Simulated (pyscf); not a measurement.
**Routes from `[NH2][SiH2][F]` + `[FH]`**

Candidate steps break at most two bonds and form at most two. Each was searched with GFN2-xTB (tblite) first. Single points on ωB97X-D3(BJ)/def2-SVP structures (PySCF, gas phase). Energies: ωB97M-D3(BJ)/def2-TZVP, kcal/mol, from the separated reactants, singlet surface; ΔG‡ with ideal gas, 1 atm, RRHO with modes under 100 cm⁻¹ raised to 100, one conformer, R ln 2 for chiral ones without a mode under 150 cm⁻¹.

```tsv
products	type	ΔE‡	ΔE	ΔG‡ 298 K	ΔG‡ 900 K	ν‡ (cm⁻¹)
F–SiH₂–F + NH₃	four-centre exchange	3.0	-19.2	13.3	35.8	751i
H₂N–SiH(F)–F + H₂	four-centre exchange	21.3	-33.2	30.5	51.6	1021i
H₂N–SiH₂–F + HF	four-centre exchange	22.8	0.0	33.2	55.2	447i
```

Row 1: On the reactant side the descent ends in a bound adduct, 8.6 kcal/mol under the separated species and 11.6 kcal/mol under the saddle at ωB97X-D3(BJ)/def2-TZVP. On the product side the descent ends in an adduct with a N–Si contact, 1.3 kcal/mol over the separated species and 20.3 kcal/mol under the saddle at ωB97X-D3(BJ)/def2-TZVP. Row 2: On the reactant side the descent ends in a bound adduct (not fully relaxed), 8.3 kcal/mol under the separated species and 30.0 kcal/mol under the saddle at ωB97X-D3(BJ)/def2-TZVP. Row 3: On the reactant side the descent ends in a complex, 6.2 kcal/mol under the separated species and 29.7 kcal/mol under the saddle at ωB97X-D3(BJ)/def2-TZVP. On the product side the descent ends in a complex, 4.9 kcal/mol under the separated species and 28.4 kcal/mol under the saddle at ωB97X-D3(BJ)/def2-TZVP. 

Plain bond fissions and candidates not yet searched are not listed, and one of them may be faster. Each barrier is that of the saddle found; lower ones may exist.
